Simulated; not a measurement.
C3H6O2 can be A, `OC1COC1`, or B, `COC1CO1`.

Gas-phase electronic energies from the program, PBE0-D4/def2-TZVP geometries. CCSD(T)/CBS adds triple-zeta CCSD(T) − MP2 to the extrapolated MP2 energy (def2 sets, frozen cores). DFT in def2-TZVPP. B3LYP here is the variant with VWN-RPA as its local correlation; programs differ in this. One conformer a species, not always the lowest.

A:

```xyz
11

O    -1.4868    0.6431    0.5815
C    -0.3786    0.3729   -0.2272
C     0.9606    0.5637    0.4762
O     1.4093   -0.7302    0.0476
C     0.0867   -1.0822   -0.3799
H    -2.2827    0.6186    0.0454
H    -0.4384    0.9028   -1.1836
H     1.6143    1.3664    0.1264
H     0.8451    0.6216    1.5647
H     0.0819   -1.5231   -1.3809
H    -0.4114   -1.7535    0.3298
```

B:

```xyz
11

C     0.152    0.700    1.598
O     0.283   -0.411    0.735
C     0.234   -0.063   -0.583
C    -0.313   -1.015   -1.528
O    -1.037    0.158   -1.149
H     0.263    0.328    2.616
H     0.932    1.446    1.401
H    -0.830    1.169    1.487
H     0.987    0.669   -0.885
H     0.039   -1.036   -2.556
H    -0.711   -1.946   -1.135
```

Q: Which isomer does CCSD(T)/CBS put lower? Give the gap. (An estimate is asked.)

A: Computed: A, by 6.4 kcal/mol.

Q: Give E(B) − E(A) in kcal/mol with r2SCAN-D4, HF/def2-TZVPP, PBE0-D4, B3LYP-D4, ωB97M-V, B3LYP, CCSD/def2-TZVPP. (An estimate is asked.)

A: Computed: r2SCAN-D4 3.1, HF/def2-TZVPP 5.2, PBE0-D4 5.5, B3LYP-D4 4.2, ωB97M-V 5.8, B3LYP 3.7, CCSD/def2-TZVPP 6.2. None reverses the order clearly.

Largest T1 diagnostic: 0.012.

From PBE to PBE0 (25 % exact exchange), in def2-TZVPP and without D4, E(B) − E(A) moves by +1.6 kcal/mol.

Wall-clock times of runs on species here (11 atoms): PBE0-D4/def2-TZVPP single point (2 runs), 1.3 to 3.4 s each; r2SCAN-D4/def2-TZVPP single point (2 runs), 1.9 to 6 s each; wB97M-V/def2-TZVPP single point (2 runs), 4.3 to 14 s each; CCSD(T)/def2-TZVPP single point (2 runs), 52 s to 3.4 min each. They ran on 4 threads of Arm Neoverse N1 or Intel Xeon Platinum 8581C. The hosts were shared, so the times are rough. The program was a development build.
